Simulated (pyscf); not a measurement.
Thermochemistry of product channels of `[CH3][InH2]` + `[CH3]` [doublet] on the doublet surface, in kJ/mol, from ωB97M-D3(BJ)/def2-TZVP energies (ideal gas, 1 atm, RRHO with modes under 100 cm⁻¹ raised to 100, one conformer). Structures and frequencies: ωB97X-D3(BJ)/def2-SVP in PySCF.

| products | ΔE | ΔH(298 K) |
|---|---|---|
| `[CH3][In][CH3]` [doublet] + `[H][H]` | -106.8 | -96.7 |
| `[CH3][CH3]` + `[InH2]` [doublet] | -128.7 | -112.9 |
| `[CH2][InH2]` [doublet] + `[CH4]` | (withheld) | -20.8 |
| `[CH3][InH]` [doublet] + `[CH4]` | (withheld) | -137.9 |
| `[CH3][CH3]` + `[InH]` [singlet] + `[H]` [doublet] | +24.2 | +29.6 |

**Question.** Fill in the missing entries.

**Answer.** 
- `[CH2][InH2]` [doublet] + `[CH4]`, ΔE: -25.4
- `[CH3][InH]` [doublet] + `[CH4]`, ΔE: -156.9

These are energies of the channels, which say nothing of barriers. Elements past Kr carry the def2 core potentials, without spin-orbit coupling.
